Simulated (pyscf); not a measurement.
Loss of water with a 1,2-hydride shift: `[CH3][CH2][CH2][OH2+]` -> `[OH2]` + `[CH3][CH+][CH3]`

Gas phase, singlet surface, charge 1. Bonds broken: O1–C7, H2–C6. Bonds formed: H2–C7. Optimised with ωB97X-D3(BJ)/def2-SVP in PySCF.

Transition state (Å):

```xyz
13

O      1.5523    -0.5520     0.4422
H      0.4861     0.9047    -0.6834
H      2.4970    -0.5169     0.6566
H      1.3217    -1.4920     0.4951
C     -1.6587     1.3751    -0.9604
C     -0.3050     1.6819    -0.3422
C      0.0598     1.1933     0.9302
H     -1.6001     1.4316    -2.0556
H     -2.0202     0.3756    -0.6777
H     -2.3916     2.1226    -0.6223
H      0.1633     2.6403    -0.6138
H     -0.5077     0.3967     1.4262
H      0.9121     1.6077     1.4800
```

One imaginary mode, 450i cm⁻¹; descent along it reached the two sides named, in the forms told below.

```json
[
 {"bond": "O1–C7", "change": "breaks", "reactant side (Å)": "1.531", "saddle": "2.348", "product side": "2.9"},
 {"bond": "H2–C6", "change": "breaks", "reactant side (Å)": "1.102", "saddle": "1.160", "product side": "1.711"},
 {"bond": "H2–C7", "change": "forms", "reactant side (Å)": "2.143", "saddle": "1.694", "product side": "1.206"}
]
```

Electronic energies relative to a separately optimised reactant minimum (kcal/mol), which is not the lowest conformer: the descent's reactant end lies slightly lower at ωB97X-D3(BJ)/def2-TZVP.

| level | barrier | reaction energy | reverse barrier |
|---|---|---|---|
| ωB97X-D3(BJ)/def2-TZVP | 22.7 | +23.3 | -0.6 |
| PBE/def2-TZVP | 19.7 | +20.0 | -0.3 |
| r²SCAN/def2-TZVP | 21.2 | +21.1 | 0.1 |
| B3LYP-D3(BJ)/def2-TZVP | 19.6 | +19.9 | -0.3 |
| PBE0-D3(BJ)/def2-TZVP | 23.2 | +24.0 | -0.8 |
| M06-2X/def2-TZVP | 23.6 | +24.8 | -1.2 |
| ωB97M-D3(BJ)/def2-TZVP | 21.3 | +22.3 | -1.0 |
| HF/def2-TZVP | 19.2 | +15.2 | 4.0 |

With ωB97M-D3(BJ)/def2-TZVP energies and thermal terms (ideal gas, 1 atm, RRHO with modes under 100 cm⁻¹ raised to 100, one conformer, R ln 2 for chiral ones without a mode under 150 cm⁻¹), in kcal/mol:

```tsv
T (K)	ΔH‡	ΔG‡	ΔH	ΔG
298	17.3	16.1	+16.8	+5.5
600	17.9	14.6	+17.2	-6.1
900	18.0	13.0	+16.8	-17.7
1200	17.8	11.3	+16.1	-29.1
```

On the product side the descent ends in a bound adduct, 14.3 kcal/mol under the separated species and 13.6 kcal/mol under the saddle at ωB97X-D3(BJ)/def2-TZVP. At ωB97X-D3(BJ)/def2-TZVP, PBE, B3LYP-D3(BJ), PBE0-D3(BJ), M06-2X, ωB97M-D3(BJ) the saddle lies under the separated products, which points to a path from their complex (located at ωB97X-D3(BJ) alone), and parting the products costs more than the saddle. This is the saddle that the search found; another between the same sides may lie lower.
